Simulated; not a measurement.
System: CaCO3 (R-3c, No. 167). Method: r²SCAN (plane waves, PAW).

Settings: plane-wave cutoff 560 eV, 8×8×8 k mesh, Fermi–Dirac smearing 0.01 eV, scalar-relativistic PAW data made under PBE.

Shape and atoms are relaxed at each volume.

Pressure at four volumes; x = ln(V/12.259 Å³). One pressure is withheld.

```
V (Å³/atom)        x  P (GPa)
-----------  -------  -------
11.768       -0.0409     3.54
12.259        0.0000     0.01
12.504        0.0198    -1.49
12.749        0.0392        ?
```

Problem. Pass a parabola P(x) through the three rows shown, estimate the bulk modulus and its pressure derivative near zero pressure, and predict the withheld pressure.

Solution. Slopes between the rows: (0.01 − (3.54))/(0.0000 − (-0.0409)) = -86.31 and (-1.49 − (0.01))/(0.0198 − (0.0000)) = -75.76 GPa. Their difference over the span 0.0607 is c = 10.55/0.0607 = 173.8 GPa, so P(x) = 3.54 + (-86.31)(x − (-0.0409)) + 173.8 (x − (-0.0409))(x − (0.0000)). At the middle row B = −dP/dx = −[-86.31 + 173.8 × 0.0409] = 79.2 GPa, and B′ = dB/dP = 2c/B = 4.4. At x = 0.0392 the parabola gives -2.83 GPa; the run gives -2.84 GPa. The Birch–Murnaghan fit to the energies at all volumes has B0 = 79.2 GPa and B′ = 4.4.

Note: the bulk modulus comes from volumes at which shape and atoms were relaxed.
